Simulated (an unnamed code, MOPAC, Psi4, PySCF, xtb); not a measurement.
Noncovalent pair: H2S (SMILES S) (first 3 atoms) with H2S (SMILES S); geometry from B3LYP-D3(BJ)/def2-TZVP, rigid monomers moved along the line of their centres of mass till S1···H5 is 2.44 Å.
(charge 0, multiplicity 1):
```csv
atom,x (Å),y (Å),z (Å)
S,-0.5316,-0.1702,-0.0467
H,0.1357,0.9816,-0.2242
H,0.5117,-0.9104,-0.4554
S,0.9854,-0.4252,3.4054
H,0.3316,-0.3335,2.2308
H,-0.0951,-0.9030,4.0425
```

| level | interaction energy (kcal/mol) | minus MP2/CBS(aug-cc-pV(T+d)Z, aug-cc-pV(Q+d)Z) + ΔCCSD(T)/aug-cc-pV(T+d)Z | cost |
|---|---|---|---|
| GFN-FF | -2.43 | -1.48 | - |
| PM6 | -0.50 | 0.45 | - |
| PM7 | 0.34 | 1.29 | - |
| HF/3-21G (no counterpoise) | -0.44 | 0.51 | - |
| B3LYP/3-21G (no counterpoise) | -2.57 | -1.61 | - |
| B3LYP/6-31G* | -0.08 | 0.87 | - |
| B3LYP/6-31G* (no counterpoise) | -0.52 | 0.43 | - |
| PBE0/def2-TZVPPD | -0.91 | 0.04 | ×1 |
| PBE0-D4/def2-TZVPPD | -1.73 | -0.77 | ×1 |
| M06-2X/6-31G* (no counterpoise) | -1.22 | -0.27 | - |
| wB97X-V/def2-TZVPPD | -0.79 | 0.16 | ×3 |
| SCS-MP2/aug-cc-pV(T+d)Z | -0.24 | 0.71 | - |
| MP2/CBS(aug-cc-pV(T+d)Z, aug-cc-pV(Q+d)Z) + ΔCCSD(T)/aug-cc-pV(T+d)Z | -0.95 | 0.00 | ×100 |
| SAPT0/jun-cc-pV(D+d)Z | 0.07 | 1.02 | - |

 The comparison column counts from a level with limits of its own.

The rows run from -2.57 (B3LYP/3-21G (no counterpoise)) to 0.34 kcal/mol (PM7). The dispersion term adds -0.81 in PBE0-D4.

Interaction energies are E(AB) − E(A) − E(B) at the monomers' geometry in the complex; basis-set methods are counterpoise corrected. Rows marked so take none.

Frozen-core correlation. CBS: X⁻³ extrapolation of the correlation energy, Hartree–Fock from the larger set. Rows in 3-21G, 6-31G* carry no dispersion term and start afresh at each structure (6-31G* with six Cartesian d functions). The state that PM6, PM7 reach isn't checked; PM7 holds dispersion and hydrogen-bond terms.

The values were computed with the unnamed code with Gaussian orbitals; MOPAC for PM6, PM7 (differences of heats of formation); Psi4 for SAPT; PySCF for 3-21G rows, 6-31G* rows, the dispersion terms; xtb for the GFN methods. Each number belongs to the level named beside it.

Costs are rough ratios of core time to PBE/def2-TZVPPD (about 4 s over the structures, on one shared machine); a dash marks a level with no comparable run of its own.
